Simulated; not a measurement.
Antiferromagnetic (type II) rock-salt MnS, treated with PBE-D3(BJ) (PAW).

Settings: plane-wave cutoff 500 eV, spin-polarised with opposed moments, scalar-relativistic PAW data made under PBE.

Cell (relaxed at this level; the run warned that an interatomic distance lies near a switch of the dispersion term, which can move the cell):

```yaml
crystal:
  lattice:
    - [5.02158, 2.49172, 2.49172]
    - [2.49172, 5.02158, 2.49172]
    - [2.49172, 2.49172, 5.02158]
  atoms:
    - { symbol: Mn, position: [0.00000, 0.00000, 0.00000] }
    - { symbol: Mn, position: [0.50000, 0.50000, 0.50000] }
    - { symbol: S, position: [0.25000, 0.25000, 0.25000] }
    - { symbol: S, position: [0.75000, 0.75000, 0.75000] }
```

Problem. Estimate the magnetic moment (largest site, within a sphere) that the calculation returns.

Solution. 
magnetic moment (largest site, within a sphere): 3.99 μB

Moments are spin moments.

Computed values are for the static lattice.

Cost on a shared machine: roughly 5 core-minutes.

The program is an electronic-structure code.
